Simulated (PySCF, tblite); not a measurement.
# CNOS+: diradical character, part 4 of 4

tblite 0.8.0 and PySCF 2.14.0. Atoms count from 0. Earlier steps stand in the parts before.

## 20. Diradical character (CNOS (+3) (triplet)): HF/def2-TZVP, other SCF options, geometry of multiplicity 1

What the job is given:

```
{"job": {"kind": "bs", "xc": "HF", "basis": "def2-TZVP", "rks": true, "grid": 1, "scf": {"max_cycle": 95}}, "charge": 3, "high_spin_multiplicity": 3}
S      2.039444     0.044124    -0.519879
N      0.514804     0.011591    -0.301056
C     -0.701920    -0.011824    -0.128598
O     -1.831959    -0.034345     0.032127
```

Method: HF/def2-TZVP high-spin, broken-symmetry and restricted single points, gas phase.

The program printed:

```text
high-spin state, multiplicity 3
final grid: 21800 points
cycle   1  E = -562.2876831087  dE =  3.429e+00  |g| = 9.361e-01  |ddm| = 1.603e+00
cycle   2  E = -562.4165267860  dE = -1.288e-01  |g| = 1.031e+00  |ddm| = 1.149e+00
cycle   3  E = -562.8201636395  dE = -4.036e-01  |g| = 1.664e-01  |ddm| = 4.989e-01
cycle   4  E = -562.8396656476  dE = -1.950e-02  |g| = 8.450e-02  |ddm| = 1.467e-01
cycle   5  E = -562.8489888061  dE = -9.323e-03  |g| = 5.316e-02  |ddm| = 8.170e-02
cycle   6  E = -562.8545146160  dE = -5.526e-03  |g| = 3.197e-02  |ddm| = 6.342e-02
cycle   7  E = -562.8577643527  dE = -3.250e-03  |g| = 1.537e-02  |ddm| = 6.854e-02
cycle   8  E = -562.8584164255  dE = -6.521e-04  |g| = 1.230e-02  |ddm| = 2.330e-02
cycle   9  E = -562.8589614183  dE = -5.450e-04  |g| = 9.789e-03  |ddm| = 2.340e-02
cycle  10  E = -562.8596139144  dE = -6.525e-04  |g| = 7.428e-03  |ddm| = 3.683e-02
[... 75 cycles left out ...]
cycle  86  E = -562.8571744525  dE = -6.469e-05  |g| = 5.190e-03  |ddm| = 8.805e-03
cycle  87  E = -562.8575974770  dE = -4.230e-04  |g| = 2.607e-03  |ddm| = 8.158e-02
cycle  88  E = -562.8578217615  dE = -2.243e-04  |g| = 3.342e-03  |ddm| = 5.253e-02
cycle  89  E = -562.8575375004  dE =  2.843e-04  |g| = 4.178e-03  |ddm| = 6.412e-02
cycle  90  E = -562.8574621026  dE =  7.540e-05  |g| = 4.945e-03  |ddm| = 1.560e-02
cycle  91  E = -562.8574423897  dE =  1.971e-05  |g| = 4.970e-03  |ddm| = 4.347e-03
cycle  92  E = -562.8574222327  dE =  2.016e-05  |g| = 4.997e-03  |ddm| = 4.947e-03
cycle  93  E = -562.8574680341  dE = -4.580e-05  |g| = 4.925e-03  |ddm| = 9.952e-03
cycle  94  E = -562.8574203819  dE =  4.765e-05  |g| = 4.927e-03  |ddm| = 1.140e-02
cycle  95  E = -562.8573875773  dE =  3.280e-05  |g| = 5.355e-03  |ddm| = 8.270e-03
SCF not converged, last energy = -562.8573875773

broken-symmetry state, M_S = 0, start: spins of the second site flipped
final grid: 21800 points
cycle   1  E = -562.8762076049  dE = -4.592e-02  |g| = 8.050e-02  |ddm| = 1.873e-01
cycle   2  E = -562.8884033549  dE = -1.220e-02  |g| = 5.481e-02  |ddm| = 9.131e-02
cycle   3  E = -562.8978243283  dE = -9.421e-03  |g| = 4.014e-02  |ddm| = 9.952e-02
cycle   4  E = -562.9027205131  dE = -4.896e-03  |g| = 3.194e-02  |ddm| = 6.616e-02
cycle   5  E = -562.9082256756  dE = -5.505e-03  |g| = 2.672e-02  |ddm| = 9.208e-02
cycle   6  E = -562.9109196101  dE = -2.694e-03  |g| = 2.668e-02  |ddm| = 4.616e-02
cycle   7  E = -562.9097590015  dE =  1.161e-03  |g| = 2.653e-02  |ddm| = 2.006e-02
cycle   8  E = -562.9069708390  dE =  2.788e-03  |g| = 2.578e-02  |ddm| = 5.072e-02
cycle   9  E = -562.8909279264  dE =  1.604e-02  |g| = 6.287e-02  |ddm| = 2.834e-01
cycle  10  E = -562.8923950012  dE = -1.467e-03  |g| = 6.450e-02  |ddm| = 3.481e-02
[... 13 cycles left out ...]
cycle  24  E = -562.9332097016  dE = -3.437e-03  |g| = 8.581e-03  |ddm| = 1.389e-01
cycle  25  E = -562.9328033090  dE =  4.064e-04  |g| = 1.432e-02  |ddm| = 5.171e-02
cycle  26  E = -562.9336509317  dE = -8.476e-04  |g| = 2.091e-03  |ddm| = 6.816e-02
cycle  27  E = -562.9336520767  dE = -1.145e-06  |g| = 1.547e-03  |ddm| = 2.019e-03
cycle  28  E = -562.9336648537  dE = -1.278e-05  |g| = 7.448e-04  |ddm| = 6.943e-03
cycle  29  E = -562.9336661603  dE = -1.307e-06  |g| = 4.499e-04  |ddm| = 1.725e-03
cycle  30  E = -562.9336663859  dE = -2.256e-07  |g| = 5.827e-04  |ddm| = 4.085e-03
cycle  31  E = -562.9336671001  dE = -7.142e-07  |g| = 1.266e-04  |ddm| = 1.620e-03
cycle  32  E = -562.9336671309  dE = -3.085e-08  |g| = 3.043e-05  |ddm| = 3.371e-04
cycle  33  E = -562.9336671346  dE = -3.657e-09  |g| = 1.653e-05  |ddm| = 1.132e-04
converged SCF energy = -562.9336671346

<S^2> high spin = 2.2541, broken symmetry = 1.8079
E(HS) - E(BS) = 16741.43 cm-1
J_noodleman = -16741.43 cm-1
J_unprojected = -8370.71 cm-1
J_yamaguchi = -37520.89 cm-1

restricted closed-shell singlet
final grid: 21800 points
cycle   1  E = -562.3322466375  dE =  3.306e-01  |g| = 1.415e+00  |ddm| = 1.167e+00
cycle   2  E = -562.1442758740  dE =  1.880e-01  |g| = 1.769e+00  |ddm| = 1.664e+00
cycle   3  E = -562.8384806708  dE = -6.942e-01  |g| = 2.262e-01  |ddm| = 8.721e-01
cycle   4  E = -562.8578643056  dE = -1.938e-02  |g| = 9.743e-02  |ddm| = 2.173e-01
cycle   5  E = -562.8603529502  dE = -2.489e-03  |g| = 4.865e-02  |ddm| = 7.689e-02
cycle   6  E = -562.8613354618  dE = -9.825e-04  |g| = 9.552e-03  |ddm| = 4.165e-02
cycle   7  E = -562.8614166347  dE = -8.117e-05  |g| = 3.961e-03  |ddm| = 1.402e-02
cycle   8  E = -562.8614332698  dE = -1.664e-05  |g| = 2.497e-03  |ddm| = 4.705e-03
cycle   9  E = -562.8614455936  dE = -1.232e-05  |g| = 8.962e-04  |ddm| = 6.312e-03
cycle  10  E = -562.8614473600  dE = -1.766e-06  |g| = 2.677e-04  |ddm| = 2.962e-03
cycle  11  E = -562.8614475036  dE = -1.436e-07  |g| = 2.091e-04  |ddm| = 5.925e-04
cycle  12  E = -562.8614476210  dE = -1.174e-07  |g| = 1.810e-04  |ddm| = 5.207e-04
cycle  13  E = -562.8614478431  dE = -2.220e-07  |g| = 1.168e-04  |ddm| = 1.352e-03
cycle  14  E = -562.8614479453  dE = -1.023e-07  |g| = 3.731e-05  |ddm| = 1.380e-03
cycle  15  E = -562.8614479508  dE = -5.508e-09  |g| = 2.863e-05  |ddm| = 3.386e-04
converged SCF energy = -562.8614479508
```

Wall time 9 s (1 thread of Arm Neoverse V2, shared host); peak memory 0.46 GiB.

What is wrong: the input is at fault (wrong charge), so numbers printed on the way are no properties; the log names what stopped the run.

## 21. The levels compared

J for H = −2J S1·S2; the gap is low spin less high spin (projected; unprojected where the broken-symmetry state collapsed; or NEVPT2):

| step | level | geometry | J (cm⁻¹) | gap (kcal/mol) | time |
| --- | --- | --- | --- | --- | --- |
| 5 | CASSCF and SC-NEVPT2/def2-TZVP (2,2) | geometry of multiplicity 3 | 3300 | 18.9 | 3.5 s |
| 7 | HF/def2-TZVP | geometry of multiplicity 3 | 3271 | 19.3 | 2.1 s |
| 8 | PBE/def2-TZVP | geometry of multiplicity 3 | 1865 | 10.7 | 16 s |
| 9 | M06/def2-TZVP | geometry of multiplicity 3 | 3062 | 17.6 | 14 s |
| 10 | CASSCF and SC-NEVPT2/def2-TZVP (2,2) in n-hexane | geometry of multiplicity 3 | 3310 | 18.9 | 4.2 s |
| 11 | M06/x2c-SVPall, X2C | geometry of multiplicity 3 | 3079 | 17.7 | 5 s |
| 13 | CASSCF and SC-NEVPT2/def2-TZVP (2,2) | geometry of multiplicity 1 | 3299 | 18.9 | 3.5 s |
| 15 | HF/def2-TZVP | geometry of multiplicity 1 | 3271 | 19.3 | 2.1 s |
| 16 | PBE/def2-TZVP | geometry of multiplicity 1 | 1865 | 10.7 | 16 s |
| 17 | M06/def2-TZVP | geometry of multiplicity 1 | 3060 | 17.6 | 14 s |
| 18 | CASSCF and SC-NEVPT2/def2-TZVP (2,2) in n-hexane | geometry of multiplicity 1 | 3308 | 18.9 | 4.3 s |
| 19 | M06/x2c-SVPall, X2C | geometry of multiplicity 1 | 3078 | 17.7 | 5 s |

CASSCF times leave out a start SCF that an earlier step had already made.

## 22. Summary of results

What follows sums up all 4 parts.

| quantity | value |
| --- | --- |
| J (CASSCF) (step 5, CASSCF and SC-NEVPT2/def2-TZVP (2,2), geometry of multiplicity 3) | 4219 cm⁻¹ |
| J (NEVPT2) (step 5, CASSCF and SC-NEVPT2/def2-TZVP (2,2), geometry of multiplicity 3) | 3300 cm⁻¹ |
| low less high spin (NEVPT2) (step 5, CASSCF and SC-NEVPT2/def2-TZVP (2,2), geometry of multiplicity 3) | 18.9 kcal/mol |
| diradical index y0 (step 5, CASSCF and SC-NEVPT2/def2-TZVP (2,2), geometry of multiplicity 3) | 1.00 |
| J (geometry of multiplicity 3) | 1865 (PBE/def2-TZVP) to 3310 cm⁻¹ (CASSCF and SC-NEVPT2/def2-TZVP (2,2) in n-hexane) |
| J (geometry of multiplicity 1) | 1865 (PBE/def2-TZVP) to 3308 cm⁻¹ (CASSCF and SC-NEVPT2/def2-TZVP (2,2) in n-hexane) |
| relaxed multiplicity 1 less 3 (PBE0-D3(BJ)/def2-SVP, unprojected, ⟨S²⟩ 1.01 and 2.01) | 6.5 kcal/mol |
| runs | 2 failed, 0 ended on unsound input |

What this shows: Step 6 is set aside for J and the spin gap: the orbitals were optimised for multiplicity 1 alone, so the other state lies too high. The levels (geometry of multiplicity 3) with a meaningful J put the high-spin state lower (ferromagnetic coupling), from 1865 to 3310 cm⁻¹. The levels (geometry of multiplicity 1) with a meaningful J put the high-spin state lower (ferromagnetic coupling), from 1865 to 3308 cm⁻¹.
